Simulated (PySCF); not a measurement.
Gas-phase reaction: 4 AlH(CH3)2 + 2 AlH → 3 Al2H6 + 2 C4H6 (cyclic)

Computed with PySCF and rigid-rotor harmonic-oscillator thermochemistry at 1 bar. † marks an energy on the PBE0/def2-TZVP geometry and frequencies; other levels use their own. CCSD(T) freezes the core. 6-31G* has spherical d functions here. All species are closed-shell singlets. Methyl groups turn as free rotors in AlH(CH3)2. AlH(CH3)2, Al2H6: computed as isolated molecules; such fragments, hydroxides, amides, oligomers or adducts are transient or little studied in the gas. CCSD(T) isn't extrapolated to the basis-set limit; its ΔH°(298 K) is 85.5 kJ in def2-SVP and 151.4 kJ in def2-TZVPP. The harmonic model lacks anharmonicity and excited electronic states, which grow with temperature; levels with a mode under 35 cm⁻¹ are left out.

ΔH° and ΔS° at 298 K: CCSD(T)/def2-SVP† 86 kJ, -270 J/K; HF/6-31G* 188 kJ, -272 J/K; HF/def2-TZVP† 170 kJ, -270 J/K; M06-2X/def2-TZVP† 209 kJ, -270 J/K.

### Question
With the heat capacities included, give log10 K (1 bar) at 600, 800, 1200, 1800, 2500 K from CCSD(T)/def2-SVP†, HF/6-31G*, HF/def2-TZVP†, M06-2X/def2-TZVP†.

### Answer
```tsv
T (K)	CCSD(T)/def2-SVP†	HF/6-31G*	HF/def2-TZVP†	M06-2X/def2-TZVP†
600	-21.6	-30.7	-29.0	-32.4
800	-19.7	-26.5	-25.2	-27.7
1200	-17.3	-22.0	-21.0	-22.7
1800	-15.3	-18.5	-17.8	-18.9
2500	-13.9	-16.2	-15.7	-16.5
```
